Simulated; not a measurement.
Q: Name a neutral molecule of C, F, N and H with LUMO energy (ωB97M-V/def2-TZVPP) between 1.55 and 1.85 eV and LUMO energy (PBE/def2-TZVPP) between -1.85 and -1.55 eV (PBE0-D4/def2-TZVP geometry).

A: `C=NCF` (1.65 eV, -1.69 eV); `C/C=N/CF` (1.76 eV, -1.60 eV); `FC1N=CN1` (1.70 eV, -1.59 eV); `C=NC(C)(N)F` (1.65 eV, -1.66 eV); `N=C(CF)CF` (1.69 eV, -1.64 eV). Other molecules can fit too; these were computed, each in one conformer that needn't be the lowest.

Wall times of runs on species here: PBE0-D4/def2-TZVP vibrational analysis (3 runs), 68 s to 3.2 min each. They ran on 2 to 4 threads of Arm Neoverse V2 or Intel Xeon Platinum 8175M. Shared hosts; development build.
